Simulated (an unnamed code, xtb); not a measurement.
Ranking isomers of C4H4FN

11 gas-phase structures of C4H4FN, from a drawn sample of its isomers (lower ones may exist). Each was relaxed with GFN2-xTB; where two conformers were screened, the lower at r2SCAN-D4/def2-SVP is listed:

A. `C/C=C(\F)C#N`, a singlet
B. `C/C(F)=C/C#N`, a singlet
C. `C/C(C#N)=C\F`, a singlet
D. `C/C=C(/F)C#N`, a singlet
E. `N#CC1(F)CC1`, a singlet
F. `C/C(F)=C\C#N`, a singlet
G. `FC1=CN=CC1`, a singlet
H. `C/C(C#N)=C/F`, a singlet
I. `C=C(C#N)CF`, a singlet
J. `N#C/C=C/CF`, a singlet
K. `FC1=CC=NC1`, a singlet

Task: Which do you expect lowest at r2SCAN-D4/def2-SVP, and how would the others follow?

Result: Calculated order at r2SCAN-D4/def2-SVP: F (0.0), B (2.7), K (16.4), C (21.8), H (26.5), A (33.0), G (33.0), D (36.0), J (40.8), I (47.6), E (74.0) kJ/mol. Less than 1 kcal/mol parts F and B; A and G; G and D, so the order within those pairs means little.

Energies above the lowest of each column, in kJ/mol; the last columns are at B3LYP/def2-SVP geometries and were run for some of them only (a dash: not run or not comparable):

```json
{"structure": "F", "GFN2-xTB": "60.7", "HF/STO-3G": "0.0", "r2SCAN-D4/def2-SVP": "0.0", "B3LYP/def2-SVP": "0.0", "CCSD(T)/def2-SVP + ΔMP2/def2-TZVPP": "0.0"}
{"structure": "B", "GFN2-xTB": "69.2", "HF/STO-3G": "0.5", "r2SCAN-D4/def2-SVP": "2.7", "B3LYP/def2-SVP": "1.9", "CCSD(T)/def2-SVP + ΔMP2/def2-TZVPP": "3.5"}
{"structure": "K", "GFN2-xTB": "0.0", "HF/STO-3G": "8.4", "r2SCAN-D4/def2-SVP": "16.4", "B3LYP/def2-SVP": "31.4", "CCSD(T)/def2-SVP + ΔMP2/def2-TZVPP": "–"}
{"structure": "C", "GFN2-xTB": "75.9", "HF/STO-3G": "12.1", "r2SCAN-D4/def2-SVP": "21.8", "B3LYP/def2-SVP": "20.2", "CCSD(T)/def2-SVP + ΔMP2/def2-TZVPP": "16.5"}
{"structure": "H", "GFN2-xTB": "80.3", "HF/STO-3G": "13.7", "r2SCAN-D4/def2-SVP": "26.5", "B3LYP/def2-SVP": "24.2", "CCSD(T)/def2-SVP + ΔMP2/def2-TZVPP": "20.9"}
{"structure": "A", "GFN2-xTB": "89.9", "HF/STO-3G": "20.5", "r2SCAN-D4/def2-SVP": "33.0", "B3LYP/def2-SVP": "30.0", "CCSD(T)/def2-SVP + ΔMP2/def2-TZVPP": "29.7"}
{"structure": "G", "GFN2-xTB": "8.7", "HF/STO-3G": "18.5", "r2SCAN-D4/def2-SVP": "33.0", "B3LYP/def2-SVP": "–", "CCSD(T)/def2-SVP + ΔMP2/def2-TZVPP": "–"}
{"structure": "D", "GFN2-xTB": "87.8", "HF/STO-3G": "22.1", "r2SCAN-D4/def2-SVP": "36.0", "B3LYP/def2-SVP": "–", "CCSD(T)/def2-SVP + ΔMP2/def2-TZVPP": "–"}
{"structure": "J", "GFN2-xTB": "91.7", "HF/STO-3G": "47.1", "r2SCAN-D4/def2-SVP": "40.8", "B3LYP/def2-SVP": "–", "CCSD(T)/def2-SVP + ΔMP2/def2-TZVPP": "–"}
{"structure": "I", "GFN2-xTB": "97.8", "HF/STO-3G": "50.9", "r2SCAN-D4/def2-SVP": "47.6", "B3LYP/def2-SVP": "–", "CCSD(T)/def2-SVP + ΔMP2/def2-TZVPP": "–"}
{"structure": "E", "GFN2-xTB": "91.8", "HF/STO-3G": "34.3", "r2SCAN-D4/def2-SVP": "74.0", "B3LYP/def2-SVP": "–", "CCSD(T)/def2-SVP + ΔMP2/def2-TZVPP": "–"}
```

CCSD(T)/def2-SVP + ΔMP2/def2-TZVPP puts F lowest of those it was run on, with B within 1 kcal/mol; GFN2-xTB picks K. Flexible structures stand in one conformer each, not always the lowest. Frequencies (B3LYP/def2-SVP) were run for A, B, C, F, H alone. ΔMP2 is the change of the MP2 energy from the smaller to the larger basis.

Over these structures GFN2-xTB departs from r2SCAN-D4/def2-SVP by 25.1 kJ/mol on average once a common shift is removed. The r2SCAN-D4/def2-SVP energy: about 1.2 s on a shared host (unnamed code).

Hardware used for the timed runs behind this: 2 threads of Intel Xeon Platinum 8488C (Sapphire Rapids). The machines were shared with other jobs. The unnamed code was a development build.
